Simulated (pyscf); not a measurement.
## Four-centre exchange: HO–BH–OH + methane (CH₄) -> HO–BH–OH + methane (CH₄)

Gas phase, singlet surface, charge 0. Bonds broken: B2–H8, H5–C7. Bonds formed: B2–H5, C7–H8. Structures and frequencies: ωB97X-D3(BJ)/def2-SVP in PySCF.

Transition state (Å):

```xyz
11

O      0.1499     1.0216    -0.5494
B     -0.0257     0.0254     0.4679
O      1.0305    -0.4652     1.3101
H      0.2646     1.8939    -0.1620
H     -0.3836    -0.9872    -0.1682
H      1.2182     0.1560     2.0191
C     -1.7820    -0.8432     0.5930
H     -0.9681     0.3931     1.2263
H     -2.5923    -0.1659     0.8994
H     -1.5946    -1.6035     1.3582
H     -2.0859    -1.3040    -0.3571
```

One imaginary mode, 1368i cm⁻¹; descent along it reached the two sides named.

| bond | change | reactant side (Å) | saddle | product side |
|---|---|---|---|---|
| B2–H8 | breaks | 1.218 | 1.264 | 3.0 |
| H5–C7 | breaks | 1.130 | 1.599 | 4.5 |
| B2–H5 | forms | 3.0 | 1.248 | 1.205 |
| C7–H8 | forms | 3.7 | 1.610 | 1.155 |

Electronic energies relative to the separated reactants (eV):

```csv
level,barrier,reaction energy,reverse barrier
ωB97X-D3(BJ)/def2-TZVP,4.49,0.00,4.49
PBE/def2-TZVP,4.09,0.00,4.09
r²SCAN/def2-TZVP,4.31,0.00,4.31
B3LYP-D3(BJ)/def2-TZVP,4.46,0.00,4.46
PBE0-D3(BJ)/def2-TZVP,4.27,0.00,4.27
M06-2X/def2-TZVP,4.48,0.00,4.48
ωB97M-D3(BJ)/def2-TZVP,4.46,0.00,4.46
HF/def2-TZVP,5.52,0.00,5.52
```

With ωB97M-D3(BJ)/def2-TZVP energies and thermal terms (ideal gas, 1 atm, RRHO with modes under 100 cm⁻¹ raised to 100, one conformer, R ln 2 for chiral ones without a mode under 150 cm⁻¹), in eV:

```json
[
 {"T (K)": "298", "ΔH‡": "4.44", "ΔG‡": "4.85", "ΔH": "0.00", "ΔG": "0.00"},
 {"T (K)": "600", "ΔH‡": "4.46", "ΔG‡": "5.26", "ΔH": "0.00", "ΔG": "0.00"},
 {"T (K)": "900", "ΔH‡": "4.49", "ΔG‡": "5.66", "ΔH": "0.00", "ΔG": "0.00"},
 {"T (K)": "1200", "ΔH‡": "4.52", "ΔG‡": "6.04", "ΔH": "0.00", "ΔG": "0.00"}
]
```

The same reactants have a lower exit, to H₃C–B(OH)–OH + H₂ (barrier +2.67 eV at ωB97M-D3(BJ)/def2-TZVP, against +4.46 eV here). One saddle was located; it need not be the lowest between these sides.
